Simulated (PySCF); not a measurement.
Predicted microwave data (PBE0-D3(BJ)/def2-SVP geometry optimisation, gas phase in PySCF 2.14.0) for one isomer of C3H5FS:

```
Rotational constants : A = 7915, B = 2493, C = 1942 MHz
Dipole components    : |μa| = 1.04 D, |μb| = 0.31 D, |μc| = 0.00 D
Inertial defect      : -6.31 u·Å²
κ                    : -0.82
```

Question: Which candidate fits, each taken in the one conformer that was computed?
A. `[CH3:1][S:2]/[CH:3]=[CH:4]/[F:5]` with C1–S2–C3–C4 180°
B. `C[C@@H]1S[C@H]1F`
C. `S1[C@](C1)(C)F`
D. `[CH3:1][C:2](=[S:3])[CH2:4][F:5]` with C1–C2–C4–F5 -1°
E. `[F:1][CH:2]1[CH2:3][S:4][CH2:5]1` with F1–C2–C3–S4 -146°, C2–C3–S4–C5 20°, C3–S4–C5–C2 -20°, F1–C2–C5–S4 146°

Answer: D. It is CC(=S)CF, an asymmetric top, point group Cs. The candidates at the same level (rigid rotor, commonest isotopes):

```csv
SMILES,A (MHz),B (MHz),C (MHz),μa (D),μb (D),μc (D),Δ (u·Å²),point group,rotor
CS/C=C/F,15053,1685,1531,1.62,0.79,0.00,-3.28,Cs,near-prolate asymmetric top
C[C@@]1(F)CS1,6022,3499,3097,0.82,1.35,1.50,-65.14,C1,asymmetric top
C[C@@H]1S[C@H]1F,5520,3617,2406,1.71,1.44,0.48,-21.27,C1,asymmetric top
FC1CSC1,9926,2912,2417,0.13,0.00,0.40,-15.39,Cs,asymmetric top
CC(=S)CF,7915,2493,1942,1.04,0.31,0.00,-6.31,Cs,asymmetric top
```

`FC1CSC1` has A 25 % too high; `CS/C=C/F` has A 90 % too high; `C[C@@]1(F)CS1` has C 59 % too high; `C[C@@H]1S[C@H]1F` has B 45 % too high. In the right answer the mirror of this Cs structure is the ab plane, so μc vanishes by symmetry (the 0.03 D computed is a residue). No structure here is proved a minimum.

Cost: 5 timed runs behind this (PBE0-D3(BJ)/def2-SVP geometry optimisation; inputs of 10 atoms) took 17 to 38 s of wall time each (median 18 s), on one thread (processor not recorded).
